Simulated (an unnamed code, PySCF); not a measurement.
Species: BF (charge 0, singlet). SMILES: [B]F
Structure (B3LYP-D3(BJ)/def2-TZVP (unnamed code) minimum search):
```
B
F 1 1.2649
```
Charge 0, spin multiplicity 1.

Wanted: enthalpy of formation at 298 K, in kcal/mol. Terms: six Cartesian d functions in 6-31G* and its kin unless marked 5d; frozen cores in correlated levels; non-relativistic; UHF or UKS for open shells; no spin-orbit coupling. Basis-set limits of correlation are two-point, X^-3; Hartree-Fock from the larger set (for Q and 5 zeta extrapolated as (X+1)exp(-9√X)). First-principles rows: single points at B3LYP-D3(BJ) geometries (unnamed code), with unscaled harmonic terms from B3LYP/6-31G* (unnamed code) at its own minima, enthalpies of formation by atomisation with measured atoms.

```json
[
 {"species": "[B]F", "coefficient": "+1", "E at B3LYP/6-31G* (unnamed code), Eh": "-124.65796", "E at M06-2X/def2-TZVPD (PySCF), Eh": "-124.67658", "H(298 K) - E, kcal/mol": "4.09"},
 {"species": "B atom", "coefficient": "-1", "E at B3LYP/6-31G* (unnamed code), Eh": "-24.65435", "E at M06-2X/def2-TZVPD (PySCF), Eh": "-24.64988", "H(298 K) - E, kcal/mol": "-"},
 {"species": "F atom", "coefficient": "-1", "E at B3LYP/6-31G* (unnamed code), Eh": "-99.71553", "E at M06-2X/def2-TZVPD (PySCF), Eh": "-99.73422", "H(298 K) - E, kcal/mol": "-"}
]
```

The atoms take no thermal term, since their enthalpies of formation at 0 K are used: the result is the sum of coefficient times E, plus the molecule's thermal term, plus number times (enthalpy of formation minus H(298) - H(0)) over the atoms. Measured values of the atoms (G2/97 table in ASE), kcal/mol:

```
atom  number  enthalpy of formation of the gas at 0 K  H(298) - H(0) of the element's standard state
----  ------  ---------------------------------------  ---------------------------------------------
B          1                                   136.20                                           0.29
F          1                                    18.47                                           1.05
```

Coupled cluster (unnamed code) is a level with limits of its own, used here on species with T1 under 0.025 (0.045 for open shells) and stable references: CCSD(T)/CBS(cc-pVQZ,cc-pV5Z). Value to compare with, CCSD(T)/CBS(cc-pVQZ,cc-pV5Z) (unnamed code): -24.4 kcal/mol. 1 Eh = 627.5095 kcal/mol.

Question: Work the quantity out at each level, and compare with CCSD(T)/CBS(cc-pVQZ,cc-pV5Z) (unnamed code).

Answer: 
- B3LYP/6-31G*: the sum of coefficient times E is -0.28808 Eh, or -180.77 kcal/mol; the thermal terms add 4.09; the atoms' measured terms add 153.33. Result: -23.4 kcal/mol. Its difference against CCSD(T)/CBS(cc-pVQZ,cc-pV5Z) (unnamed code) is 1.0 kcal/mol.
- M06-2X/def2-TZVPD: the sum of coefficient times E is -0.29248 Eh, or -183.53 kcal/mol; the thermal terms add 4.09; the atoms' measured terms add 153.33. Result: -26.1 kcal/mol. Its difference against CCSD(T)/CBS(cc-pVQZ,cc-pV5Z) (unnamed code) is -1.7 kcal/mol.
